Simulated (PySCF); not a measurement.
Gas-phase reaction: 2 (CH3)3Si → 2 CH3SiH3 + C4H6 (cyclic)

Energies from PySCF (xtb for GFN2), thermal terms from the rigid-rotor harmonic-oscillator model, ideal gas at 1 bar. † marks an energy on the PBE0/def2-TZVP geometry and frequencies; other levels use their own. CCSD(T) freezes the core. 6-31G* has spherical d functions here. Open shells (unrestricted): (CH3)3Si (multiplicity 2); the rest are closed-shell singlets. GFN2 has no spin-polarisation term. B3LYP is the form with VWN-RPA correlation. (CH3)3Si: computed as isolated molecules; such fragments, hydroxides, amides, oligomers or adducts are transient or little studied in the gas. CCSD(T) isn't extrapolated to the basis-set limit. The harmonic model lacks anharmonicity and excited electronic states, which grow with temperature; levels with a mode under 35 cm⁻¹ are left out. Internal rotation in (CH3)3Si, CH3SiH3 is treated as a harmonic vibration of one conformer, which makes the entropy rough.

ΔH° and ΔS° at 298 K: B3LYP/6-31G* 37 kJ, 95 J/K; CCSD(T)/def2-SVP† 18 kJ, 98 J/K; GFN2-xTB -251 kJ, 87 J/K.

Problem. With the heat capacities included, give log10 K (1 bar) at 500, 600, 800, 1200, 2500 K from B3LYP/6-31G*, CCSD(T)/def2-SVP†, GFN2-xTB.

Solution. 
```tsv
T (K)	B3LYP/6-31G*	CCSD(T)/def2-SVP†	GFN2-xTB
500	1.0	3.0	30.7
600	1.5	3.3	26.3
800	2.2	3.5	20.7
1200	2.8	3.7	15.2
2500	3.3	3.7	9.4
```
